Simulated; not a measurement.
Breaking the F1–H2 bond in HF (multiplicity 1 held). Energies count from the point at 0.925 Å.


Restricted levels (R-, RO-) in cc, def2 and unpolarised 6-31G sets keep to the state of the molecule at rest. Active spaces are followed from rest. Curves can end on different states.

Frozen-core correlation.

Run with an electronic-structure code (Gaussian orbitals). Values without a source in brackets are computed.

R-PBE/cc-pVTZ gives 171.96 kcal/mol for the energy at R = 3.698 Å.

**Question.** How do the other levels lie against it? Give each less PBE: R-r2SCAN/cc-pVTZ, R-B3LYP/cc-pVTZ, R-wB97X-V/cc-pVTZ, R-MP2/cc-pVTZ, R-CCSD(T)/cc-pVTZ, SC-NEVPT2 on CASSCF(8,5)/cc-pVTZ, FIC-MRCISD+Q on CASSCF(8,5)/cc-pVTZ.

**Answer.** R-r2SCAN/cc-pVTZ 12.47; R-B3LYP/cc-pVTZ 18.31; R-wB97X-V/cc-pVTZ 47.99; R-MP2/cc-pVTZ -36.06; R-CCSD(T)/cc-pVTZ -67.27; SC-NEVPT2 on CASSCF(8,5)/cc-pVTZ -31.29; FIC-MRCISD+Q on CASSCF(8,5)/cc-pVTZ -35.98 kcal/mol. 3 of 7 lie above PBE; the widest gap is to R-CCSD(T)/cc-pVTZ. Restricted CCSD(T) turns over as the bond breaks and here falls well below both multireference levels, which is a failure of the method and not the bond's true energy.

Doubts at one or more of the structures used: a restricted determinant that unrestricted orbitals would lower (R-PBE/cc-pVTZ, R-r2SCAN/cc-pVTZ, R-B3LYP/cc-pVTZ, R-wB97X-V/cc-pVTZ, R-MP2/cc-pVTZ, R-CCSD(T)/cc-pVTZ); other coupled-cluster roots lie near (R-CCSD(T)/cc-pVTZ); T1 above 0.05 (R-CCSD(T)/cc-pVTZ).

The program is a first-principles code.
